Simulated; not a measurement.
Reactions of C$_{2}$H$_{2}$FNS (`NC1=C(F)S1`).

Calculated with an electronic-structure code (gas phase, PBE0-D4/def2-TZVP geometries, no zero-point term in ΔE). CBS: MP2 limit from def2 TZ/QZ plus the TZ coupled-cluster correction, frozen cores. This one scheme is used for every species, atoms too. DFT in def2-TZVPP. Open shells (•) are unrestricted, without spin–orbit coupling. Spin–orbit coupling would lower the free atoms: a little for C, F, S. One conformer a species, not always the lowest.

| reaction | CCSD/CBS(def2) (kJ/mol) | PBE-D4 (kJ/mol) | ωB97M-V (kJ/mol) | CCSD(T)/CBS(def2) (kJ/mol) |
| --- | --- | --- | --- | --- |
| `NC1=C(F)S1` → `FC1=NCS1` | -194 | -163 | -182 | -188 |
| `NC1=C(F)S1` + H₂ → `NC1=CS1` + H–F | -160 | -108 | -132 | -149 |
| `NC1=C(F)S1` + H–F → `FC1=C(F)S1` + NH₃ | 74 | 87 | 77 | 80 |
| `NC1=C(F)S1` + CH₄ → `CC1=C(N)S1` + H–F | -112 | -70 | -85 | -105 |
| `NC1=C(F)S1` → 2 C• + F• + 2 H• + N• + S• | 2498 | 2791 | 2625 | 2585 |

Largest T1 diagnostic: 0.021, for `NC1=C(F)S1`.

Wall-clock times of runs on species here (2 to 10 atoms): PBE-D4/def2-TZVPP single point (9 runs), 0.1 to 3.2 s each; CCSD(T)/def2-TZVPP single point (9 runs), 0.1 s to 1.7 min each. They ran on 2 to 4 threads of AMD EPYC 7R13 or Arm Neoverse V1 (where recorded). Some hosts were shared, and the program was a development build.
